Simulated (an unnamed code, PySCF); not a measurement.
Cohesive energy (eV/atom) of solids drawn from the class of elemental solids other than molecular ones, at two levels: PBE (unnamed code, PySCF; the runs differ in potentials, basis or settings), and r²SCAN0 (PAW; the unnamed code).

```csv
solid,PBE,r²SCAN0,shift (eV/atom)
bcc K,0.87,0.81,-0.06
white tin (β-Sn),3.13,2.99,-0.14
diamond-structure Ge,3.73,3.80,+0.07
α-phase Ga,2.63,2.74,+0.11
diamond,7.72,7.40,-0.32
diamond-structure Si,4.49,4.59,+0.10
bcc Li,1.61,1.54,-0.07
fcc Au,3.05,3.12,+0.07
hcp Mg,1.50,1.65,+0.15
grey tin (α-Sn),3.17,3.20,+0.03
```

The shifts run from -0.32 eV/atom to +0.15 eV/atom, with a median of +0.05 eV/atom.

Of 10 rows, r²SCAN0 is the larger in 6 and the smaller in 4.

The PBE values of diamond and diamond-structure Si are PySCF's, from Gaussian bases with a non-relativistic all-electron correction, and are uncertain by at least 0.04 eV/atom. Their shifts therefore hold a difference between codes as well as between functionals, which matters most for the small shift of Si.

The unnamed code's runs of these crystals have no spin polarisation.

Spin–orbit coupling is left out, also for the solids with elements from indium on (white tin (β-Sn), fcc Au, grey tin (α-Sn)); its size isn't shown.

Exact exchange on metals is sensitive to the k mesh.

Free atoms are spin-polarised, in the lowest state found; at levels without +SOC their spin–orbit coupling is left out. The solid named is at each level's own relaxed cell; a reference phase can be a single point on another level's cell. The unnamed code's density-functional and Hartree–Fock values are scalar-relativistic unless marked +SOC, with PAW data made under PBE.
